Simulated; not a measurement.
The input, for the program:

```yaml
crystal:
  periodic: [false, false, false]
  atoms:
    - {symbol: As, position_ang: [0.000000, 0.000000, 0.000000]}
    - {symbol: As, position_ang: [0.000000, 0.000000, 2.397600]}
basis:
  gaussian: {orbitals: aug-cc-pVDZ}
total_charge: -1
magnetization: {spin_polarized: false, initial_magnetization: 5}
correlation: {method: ccsd_t, frozen_orbitals: {As: 20}}
accuracy: high
scf: {lower_state_search: off}
```

```sh
$ dft run in.yaml --threads 1 --pin off --events-out ev --progress --plain --max-ram 2393MiB
```

**Question.** One thing in this input was set wrong on purpose, beside settings that are merely unusual. What is the gravest fault, and what does the program do?

**Answer.** Wrong frozen-orbital counts. How the run ends: refused.
```
these checks for a lower state are left out or cut short: stability, starts, cluster_reference, orbital_swaps, neighbouring_geometries, increment
Error: the typed cores hold 40 orbitals of each spin, and the molecule has 36 alpha and 31 beta electrons, too few to fill them
```

Time and hardware: the CCSD(T)/aug-cc-pVDZ run behind this (2 atoms in its input) lasted 0.03 s of wall time on one thread of Arm Neoverse V2. The host was shared, and the program was a development build.
